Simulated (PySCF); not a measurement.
Level of theory and bond dissociation enthalpies: chlorobenzene

Structure: `Clc1ccccc1` (C6H5Cl). Non-hydrogen atoms are numbered in `[Cl:1][c:2]1[cH:3][cH:4][cH:5][cH:6][cH:7]1`. These are map numbers, not IUPAC locants.

All levels share the PBE0-D3(BJ)/def2-SVP structures and the GFN2-xTB thermal terms; only the single-point energies (PySCF) change. Values are bond dissociation enthalpies (298 K, kJ/mol).

At M06-2X/ma-def2-SVP:
```tsv
quantity	value
Cl1–C2	400
C4–H	464
C5–H	466
C3–H	471
```

What does M06-2X/def2-TZVP give?

Cl1–C2: 407 (change 7); C4–H: 466 (change 1); C5–H: 468 (change 1); C3–H: 472 (change 1).

Note: ma-def2-SVP is a small basis, whose errors can reach tens of kJ/mol; spin-orbit coupling is left out of the energies, which matters for open shells on the heavier atoms; the order of C4–H and C5–H, of C5–H and C3–H is undecided: the gaps lie inside the method's error (some 20 kJ/mol, one structure a species).

Differences come from unrounded values, so a last digit can differ from that of the printed terms.

Run times: of two timed runs behind this (inputs of 12 atoms), the shorter needed 86 s of wall time and the longer 4.5 min, on one thread of Intel Xeon 6975P-C. The hosts were shared with other jobs, which can slow a run.
